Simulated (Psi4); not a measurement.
**UBHLYP/def2-TZVP run of C2H3O (acetyl radical)**

Aim: the vertical doublet–quartet gap of C2H3O (acetyl radical) at UBHLYP/def2-TZVP, from 2 runs. 

Program for the calculation: Psi4 1.11.

## (1) The molecule

C2H3O: 6 atoms, total charge 0, spin state doublet. SMILES: `C[C]=O`. Geometry: relaxed at PBE0-D4/def2-TZVP.

Bond lengths: C1–C2 1.497 Å, C2–O3 1.175 Å, C1–H4 1.091 Å, C1–H5 1.094 Å, C1–H6 1.092 Å. Angles: C1–C2–O3 129.3°, C2–C1–H4 108.7°, C2–C1–H5 111.4°, C2–C1–H6 108.4°, H4–C1–H5 110.6°, H4–C1–H6 107.1°, H5–C1–H6 110.5°.

## (2) Energy and forces at UBHLYP/def2-TZVP

Contents of input.json:

```json
{
 "schema_name": "qcschema_input",
 "schema_version": 1,
 "molecule": {
  "schema_name": "qcschema_molecule",
  "schema_version": 2,
  "symbols": ["C", "C", "O", "H", "H", "H"],
  "geometry": [-0.28459275, 0.68200216, -0.46525057, -0.1800909, -1.77218516, 0.93900491, 1.53407967, -2.72082767, 1.98591318, -1.75687838, 1.85911256, 0.37208707, 1.53842604, 1.65483317, -0.42027509, -0.8507547, 0.29687597, -2.41147951],
  "molecular_charge": 0,
  "molecular_multiplicity": 2,
  "fix_symmetry": "c1",
  "fix_com": true,
  "fix_orientation": true
 },
 "driver": "gradient",
 "model": {
  "method": "bhhlyp",
  "basis": "def2-TZVP"
 },
 "keywords": {
  "reference": "uks",
  "puream": true,
  "e_convergence": 1e-09,
  "d_convergence": 1e-08,
  "scf_type": "pk",
  "dft_radial_points": 99,
  "dft_spherical_points": 590,
  "maxiter": 100,
  "scf_properties": ["WIBERG_LOWDIN_INDICES", "MAYER_INDICES", "LOWDIN_CHARGES"]
 }
}
```

Run with:

```bash
$ psi4 --qcschema input.json -n 1 --memory 1600MB
```

stdout:

```text
[...]
  Running in c1 symmetry.
[...]
  Nuclear repulsion =   63.255822754360722
[...]
  Multiplicity = 2
[...]
  Nalpha       = 12
  Nbeta        = 11
[...]
    Number of basis functions: 111
[...]
   @UKS iter   1:  -153.00174504421176   -5.51525e-01   5.39458e-03 DIIS/ADIIS
[...]
   @UKS iter  14:  -153.15639770076984   -1.39835e-11   5.46344e-09 DIIS
[...]
   @S^2 Observed:                7.552958849E-01
[...]
    Orbital Energies [Eh]
    ---------------------
    Alpha Occupied:
       1A    -19.724097     2A    -10.683796     3A    -10.616157
       4A     -1.238377     5A     -0.881540     6A     -0.644321
       7A     -0.561933     8A     -0.548358     9A     -0.534405
      10A     -0.471295    11A     -0.460565    12A     -0.266417
    Alpha Virtual:
      13A      0.027413    14A      0.071954    15A      0.130662
      16A      0.131733    17A      0.160828    18A      0.184936
      19A      0.235397    20A      0.239928    21A      0.277821
      22A      0.287325    23A      0.331311    24A      0.423790
      25A      0.436852    26A      0.456918    27A      0.470306
[...]
  @UKS Final Energy:  -153.15639770076984
   => Energetics <=
    Nuclear Repulsion Energy =             63.2558227543607217
    One-Electron Energy =                -332.3952005167573134
    Two-Electron Energy =                 126.5994665289135810
    DFT Exchange-Correlation Energy =     -10.6164864672868404
    Empirical Dispersion Energy =           0.0000000000000000
    VV10 Nonlocal Energy =                  0.0000000000000000
    Total Energy =                       -153.1563977007698441
[...]
 Multipole Moments:
 ------------------------------------------------------------------------------------
     Multipole            Electronic (a.u.)      Nuclear  (a.u.)        Total (a.u.)
 ------------------------------------------------------------------------------------
 L = 1.  Multiply by 2.5417464519 to convert [e a0] to [Debye]
 Dipole X            :         -8.7791781            8.4153284           -0.3638497
 Dipole Y            :         25.3269885          -24.4968977            0.8300909
 Dipole Z            :        -16.8456344           16.2701640           -0.5754705
 Magnitude           :                                                    1.0735938
[...]
  -Total Gradient:
     Atom            X                  Y                   Z
    ------   -----------------  -----------------  -----------------
       1        0.001200373365    -0.004353722776     0.002908963083
       2       -0.016505139604     0.008313865658    -0.009597283450
       3        0.016284715004    -0.009117042860     0.009969886426
       4       -0.004286323237     0.003093073416     0.001996470671
       5        0.005203974314     0.003043744920    -0.000038866669
       6       -0.001900564994    -0.000977780982    -0.005241149198
[...]
```

The result, in JSON:

```text
{
 "driver": "gradient",
 "model": {
  "method": "bhhlyp",
  "basis": "def2-TZVP"
 },
 "success": true,
 "return_result": [0.0012003733645500978, -0.004353722775518303, 0.002908963083178749, -0.016505139604363006, 0.008313865657648994, -0.009597283450357624, 0.016284715004341865, -0.009117042859753094, 0.009969886425537422, -0.004286323237174691, 0.0030930734155480144, 0.001996470671421384, 0.005203974314312826, 0.00304374492019268, -3.886666934782611e-05, -0.0019005649940498012, -0.000977780982404624, -0.005241149197924788],
 "properties": {
  "calcinfo_nbasis": 111,
  "calcinfo_nmo": 111,
  "calcinfo_nalpha": 12,
  "calcinfo_nbeta": 11,
  "calcinfo_natom": 6,
  "nuclear_repulsion_energy": 63.25582275436072,
  "return_energy": -153.15639770076984,
  "return_gradient": [0.0012003733645500978, -0.004353722775518303, 0.002908963083178749, -0.016505139604363006, 0.008313865657648994, -0.009597283450357624, 0.016284715004341865, -0.009117042859753094, 0.009969886425537422, -0.004286323237174691, 0.0030930734155480144, 0.001996470671421384, 0.005203974314312826, 0.00304374492019268, -3.886666934782611e-05, -0.0019005649940498012, -0.000977780982404624, -0.005241149197924788],
  "scf_one_electron_energy": -332.3952005167573,
  "scf_two_electron_energy": 126.59946652891358,
  "scf_xc_energy": -10.61648646728684,
  "scf_dipole_moment": [-0.3638497085094663, 0.830090865711977, -0.5754704752231845],
  "scf_total_energy": -153.15639770076984,
  "scf_total_gradient": [0.0012003733645500978, -0.004353722775518303, 0.002908963083178749, -0.016505139604363006, 0.008313865657648994, -0.009597283450357624, 0.016284715004341865, -0.009117042859753094, 0.009969886425537422, -0.004286323237174691, 0.0030930734155480144, 0.001996470671421384, 0.005203974314312826, 0.00304374492019268, -3.886666934782611e-05, -0.0019005649940498012, -0.000977780982404624, -0.005241149197924788],
  "scf_iterations": 14
 }
}
```


## (3) The quartet, same level

Contents of input.in:

```
memory 1600 mb

molecule geom {
  0 4
  C     -0.28459275     0.68200216    -0.46525057
  C     -0.18009090    -1.77218516     0.93900491
  O      1.53407967    -2.72082767     1.98591318
  H     -1.75687838     1.85911256     0.37208707
  H      1.53842604     1.65483317    -0.42027509
  H     -0.85075470     0.29687597    -2.41147951
  units bohr
  symmetry c1
}

set {
  reference uks
  puream true
  e_convergence 1e-09
  d_convergence 1e-08
  scf_type pk
  dft_radial_points 99
  dft_spherical_points 590
  maxiter 100
}

E, wfn = gradient("bhhlyp/def2-TZVP", return_wfn=True)
oeprop(wfn, "LOWDIN_CHARGES", "QUADRUPOLE", "WIBERG_LOWDIN_INDICES", title="BHHLYP")
print_variables()
```

Run with:

```bash
$ psi4 -n 1 input.in input.out
```

input.out, shortened:

```text
[...]
  Running in c1 symmetry.
[...]
  Nuclear repulsion =   63.255822754360722
[...]
  Multiplicity = 4
[...]
  Nalpha       = 13
  Nbeta        = 10
[...]
    Number of basis functions: 111
[...]
   @UKS iter   1:  -152.78452980956567   -3.34310e-01   4.44397e-03 ADIIS/DIIS
[...]
   @UKS iter  19:  -152.93227489739687   -1.56035e-10   9.49023e-09 DIIS
[...]
   @S^2 Observed:                3.759319944E+00
[...]
  @UKS Final Energy:  -152.93227489739687
   => Energetics <=
    Nuclear Repulsion Energy =             63.2558227543607217
    One-Electron Energy =                -332.0046161506395492
    Two-Electron Energy =                 126.4592420007310238
    DFT Exchange-Correlation Energy =     -10.6427235018490691
    Empirical Dispersion Energy =           0.0000000000000000
    VV10 Nonlocal Energy =                  0.0000000000000000
    Total Energy =                       -152.9322748973968658
[...]
  -Total Gradient:
     Atom            X                  Y                   Z
    ------   -----------------  -----------------  -----------------
       1       -0.003016362395     0.017162484489    -0.009258320901
       2        0.247148784005    -0.117036651293     0.139266973250
       3       -0.234114297957     0.108593835966    -0.131217883947
       4       -0.006636049563    -0.003390638876    -0.001160251590
       5        0.003560341894    -0.002030144172     0.002114550352
       6       -0.006945279520    -0.003296795655     0.000253004429
[...]
 Multipole Moments:
 ------------------------------------------------------------------------------------
     Multipole            Electronic (a.u.)      Nuclear  (a.u.)        Total (a.u.)
 ------------------------------------------------------------------------------------
 L = 1.  Multiply by 2.5417464519 to convert [e a0] to [Debye]
 Dipole X            :          1.0894246           -1.1462802           -0.0568556
 Dipole Y            :         -3.3097688            3.7120173            0.4022485
 Dipole Z            :          2.1843086           -2.4270709           -0.2427623
 Magnitude           :                                                    0.4732546
 L = 2.  Multiply by 1.3450342976 to convert [e a0^2] to [Debye ang]
 Quadrupole XX       :        -36.4575107           22.6630139          -13.7944969
 Quadrupole XY       :         25.0384651          -24.8363083            0.2021568
[...]
```


## (4) Summary of results

Level: UBHLYP/def2-TZVP.

```
                                        quantity          value
                           doublet: total energy  -153.15640 Eh
                          doublet: dipole moment         2.73 D
     doublet: HOMO energy (highest over α and β)       -7.25 eV
      doublet: LUMO energy (lowest over α and β)       -0.41 eV
                                   doublet: ⟨S²⟩          0.755
               doublet: largest force on an atom     1.088 eV/Å
                           quartet: total energy  -152.93227 Eh
                          quartet: dipole moment         1.20 D
     quartet: HOMO energy (highest over α and β)       -5.21 eV
      quartet: LUMO energy (lowest over α and β)       -5.18 eV
                                   quartet: ⟨S²⟩          3.759
               quartet: largest force on an atom    15.780 eV/Å
vertical energy of the quartet above the doublet       6.099 eV
```

What this shows: At this shape the quartet lies 6.10 eV (588 kJ/mol) above the doublet. The largest force (doublet) is 1.09 eV/Å: the shape isn't a stationary point for this species at this level.

Timing: of two timed runs behind this (inputs of 6 atoms), the shorter took 64 s of wall time and the longer 74 s, on one thread of Intel Xeon Platinum 8259CL (Skylake/Cascade Lake). The hosts were shared, so the times are rough.
